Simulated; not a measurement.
# H2S3: interaction energy of a dimer with the counterpoise correction from a Python script

Aim: the interaction energy of a dimer with the counterpoise correction, for H2S3, run from a script.

Computed with the Python package of the program. Level of theory: MP2/cc-pVDZ.

## (1) The structure

Bond lengths: S1–S2 2.047 Å, S2–S3 2.021 Å, S1–H4 1.370 Å, S3–H5 1.352 Å. Angles: S1–S2–S3 102.7°, S2–S1–H4 96.7°, S2–S3–H5 101.2°.

No structure file is read: the coordinates are typed or built in the script.

## (2) The script

The input, dimer_h2s3.py:

```python
"""Binding of a H2S3 dimer at a trial geometry."""

import dft as az

FIRST = [
    ("S", (-1.529, -0.7424, 0.0843)),
    ("S", (-0.4191, 0.8054, 0.8346)),
    ("S", (1.46, 0.0629, 0.7983)),
    ("H", (-1.3337, -0.453, -1.2403)),
    ("H", (1.8216, 0.3269, -0.4769)),
]
SECOND = [
    ("S", (-1.6628, 1.1466, 4.3637)),
    ("S", (-3.12, 2.4641, 3.7881)),
    ("S", (-2.8123, 4.0339, 5.0229)),
    ("H", (-0.6562, 1.6769, 3.6008)),
    ("H", (-1.844, 4.7036, 4.3592)),
]

def energy(atoms, ghosts=()):
    molecule = az.Crystal.molecule()
    for symbol, xyz in atoms:
        molecule = molecule.atom(symbol, xyz)
    calc = (
        molecule.calculation()
        .basis(gaussian="cc-pVDZ")
        .correlation("mp2")
    )
    deck = calc.input()
    if ghosts:
        deck = deck.set(az.key.basis.gaussian.ghost_atoms, [{"symbol": s, "position_ang": list(xyz)} for s, xyz in ghosts])
    return az.Session.from_dict(deck).plan().execute().report["free_energy_ev"]


def main() -> None:
    # monomers in their own basis and in the basis of the dimer
    both = energy(FIRST + SECOND)
    alone = energy(FIRST) + energy(SECOND)
    ghosted = energy(FIRST, SECOND) + energy(SECOND, FIRST)
    print(f"dimer {both:.6f} eV")
    print(f"interaction, uncorrected   {(both - alone):8.3f} eV")
    print(f"interaction, counterpoise  {(both - ghosted):8.3f} eV")
    print(f"basis-set superposition    {(alone - ghosted):8.3f} eV")


if __name__ == "__main__":
    main()
```

## (3) The input behind the calls

The engine receives this input (first run):

```yaml
crystal:
  periodic: [false, false, false]
  atoms:
    - { symbol: S, position_ang: [-1.529, -0.7424, 0.0843] }
    - { symbol: S, position_ang: [-0.4191, 0.8054, 0.8346] }
    - { symbol: S, position_ang: [1.46, 0.0629, 0.7983] }
    - { symbol: H, position_ang: [-1.3337, -0.453, -1.2403] }
    - { symbol: H, position_ang: [1.8216, 0.3269, -0.4769] }
    - { symbol: S, position_ang: [-1.6628, 1.1466, 4.3637] }
    - { symbol: S, position_ang: [-3.12, 2.4641, 3.7881] }
    - { symbol: S, position_ang: [-2.8123, 4.0339, 5.0229] }
    - { symbol: H, position_ang: [-0.6562, 1.6769, 3.6008] }
    - { symbol: H, position_ang: [-1.844, 4.7036, 4.3592] }
basis:
  gaussian:
    orbitals: cc-pVDZ
correlation:
  method: mp2
```

## (4) Launch

Launch:

```sh
> python dimer_h2s3.py
```

Log:

```text
dimer -64988.939698 eV
interaction, uncorrected     -0.033 eV
interaction, counterpoise     0.010 eV
basis-set superposition       0.042 eV
```

Run time: 13 s. Hardware: 1 thread of Arm Neoverse V1, shared host; peak memory 0.38 GiB.

## (5) What changed from run to run

The engine's inputs for some of the other runs:

Run 2, against run 1:

```diff
@@ -9,5 +8,0 @@
-    - { symbol: S, position_ang: [-1.6628, 1.1466, 4.3637] }
-    - { symbol: S, position_ang: [-3.12, 2.4641, 3.7881] }
-    - { symbol: S, position_ang: [-2.8123, 4.0339, 5.0229] }
-    - { symbol: H, position_ang: [-0.6562, 1.6769, 3.6008] }
-    - { symbol: H, position_ang: [-1.844, 4.7036, 4.3592] }
```

Run 3, against run 1:

```diff
@@ -4,5 +3,0 @@
-    - { symbol: S, position_ang: [-1.529, -0.7424, 0.0843] }
-    - { symbol: S, position_ang: [-0.4191, 0.8054, 0.8346] }
-    - { symbol: S, position_ang: [1.46, 0.0629, 0.7983] }
-    - { symbol: H, position_ang: [-1.3337, -0.453, -1.2403] }
-    - { symbol: H, position_ang: [1.8216, 0.3269, -0.4769] }
```

Run 4, against run 1:

```diff
@@ -9,5 +8,0 @@
-    - { symbol: S, position_ang: [-1.6628, 1.1466, 4.3637] }
-    - { symbol: S, position_ang: [-3.12, 2.4641, 3.7881] }
-    - { symbol: S, position_ang: [-2.8123, 4.0339, 5.0229] }
-    - { symbol: H, position_ang: [-0.6562, 1.6769, 3.6008] }
-    - { symbol: H, position_ang: [-1.844, 4.7036, 4.3592] }
@@ -16,0 +12,6 @@
+    ghost_atoms:
+      - { symbol: S, position_ang: [-1.6628, 1.1466, 4.3637] }
+      - { symbol: S, position_ang: [-3.12, 2.4641, 3.7881] }
+      - { symbol: S, position_ang: [-2.8123, 4.0339, 5.0229] }
+      - { symbol: H, position_ang: [-0.6562, 1.6769, 3.6008] }
+      - { symbol: H, position_ang: [-1.844, 4.7036, 4.3592] }
```

## (6) The engine's runs

From the records of these 5 runs:

```
run  system  ghost atoms  energy (eV)  iterations in all  CPU time (s)
  1    H4S6      not set  -64988.9397                 13           5.7
  2    H2S3      not set  -32494.4535                 13          0.72
  3    H2S3      not set  -32494.4535                 13          0.71
  4    H2S3  a list of 5  -32494.4742                 14           2.7
  5    H2S3  a list of 5  -32494.4751                 14           2.7
```

Totals carry meaning only in balanced differences at one level of theory.

## (7) What came out

| quantity | value |
| --- | --- |
| interaction energy, uncorrected | -0.033 eV |
| interaction energy, counterpoise | 0.010 eV |
| runs compared | 5 |

In words: The counterpoise correction turns the binding into repulsion: what looked like attraction was the basis set's error. Uncorrected it is -0.033 eV, with the counterpoise correction 0.010 eV; the difference, 0.043 eV, is the superposition error. The sign changes with the correction, so this basis doesn't settle it. The dimer is a generated trial pose of unrelaxed monomers, not a minimum, so the figure is no binding energy, and the basis set is small.
